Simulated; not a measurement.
This script for the interaction energy of a dimer with the counterpoise correction of CHN, SMILES [C-]#[NH+] with the Python package of the program (0.2.0) holds a mistake.

`dimer_chn.py`:
```python
"""Binding of a CHN dimer at a trial geometry."""

import logging
import sys

import dft
import numpy as np

logging.basicConfig(stream=sys.stdout, format="[%(levelname)s] %(message)s")
log = logging.getLogger("dft_job")
log.setLevel(logging.INFO)

FIRST = [
    ("C", (1.1035, 0.1894, 0.0)),
    ("N", (-0.0497, -0.0085, 0.0)),
    ("H", (-1.0538, -0.1809, 0.0)),
]
SECOND = [
    ("C", (1.9549, -4.3444, 0.5238)),
    ("N", (1.8114, -3.186, 0.6057)),
    ("H", (1.6864, -2.1775, 0.677)),
]

def energy(atoms, ghosts=()):
    molecule = dft.Crystal.molecule()
    for symbol, xyz in atoms:
        molecule = molecule.atom(symbol, xyz)
    calc = (
        molecule.calculation()
        .basis(gaussian="def2-SVP")
        .functional("PBE")
        .basis(500)
    )
    deck = calc.input()
    if ghosts:
        deck = deck.set(dft.key.basis.gaussian.ghost_atoms, [{"symbol": s, "position_ang": list(xyz)} for s, xyz in ghosts])
    return dft.Session.from_dict(deck).plan().execute().report["free_energy_ev"]

# ghost atoms carry the functions of the partner
direction = np.array([0.4834, -0.8606, 0.1602])
log.info("shift (A)   counterpoise-corrected interaction (eV)")
for shift in (-0.3, 0.0, 0.4, 1.0, 2.0):
    moved = [(s, tuple(np.round(np.array(xyz) + shift * direction, 4))) for s, xyz in SECOND]
    gain = energy(FIRST + moved) - energy(FIRST, moved) - energy(moved, FIRST)
    log.info(f"{shift:8.2f} {gain:14.3f}")
```

```console
$ python dimer_chn.py
[INFO] shift (A)   counterpoise-corrected interaction (eV)
Traceback (most recent call last):
  File "dimer_chn.py", line 44, in <module>
    gain = energy(FIRST + moved) - energy(FIRST, moved) - energy(moved, FIRST)
           ~~~~~~^^^^^^^^^^^^^^^
  File "dimer_chn.py", line 37, in energy
    return dft.Session.from_dict(deck).plan().execute().report["free_energy_ev"]
           ~~~~~~~~~~~~~~~~~~~~~~~~^^^^^^
dft.RefusalError: invalid value for `basis.gaussian`: such a run doesn't read basis.ecutwfc; remove what it names
```

Why does it end like this?

The fault: a plane-wave cutoff beside a Gaussian basis. The change:

```diff
--- before
+++ after
@@ -31,3 +31,2 @@
         .functional("PBE")
-        .basis(500)
     )
```

The mended script runs so:

```console
$ python dimer_chn.py
[INFO] shift (A)   counterpoise-corrected interaction (eV)
[INFO]    -0.30         -0.110
[INFO]     0.00         -0.116
[INFO]     0.40         -0.095
[INFO]     1.00         -0.060
[INFO]     2.00         -0.029
```

What to keep in mind:
- The dimer is a generated trial pose of unrelaxed monomers, not a minimum, so the figure is no binding energy, and the basis set is small.
- This level lacks the dispersion part of the attraction (electrostatics and induction are there), which can decide the sign where the interaction is weak.
- Run time: 9.2 s on 1 thread of Arm Neoverse V2, with other jobs on the host, peak memory 0.16 GiB.
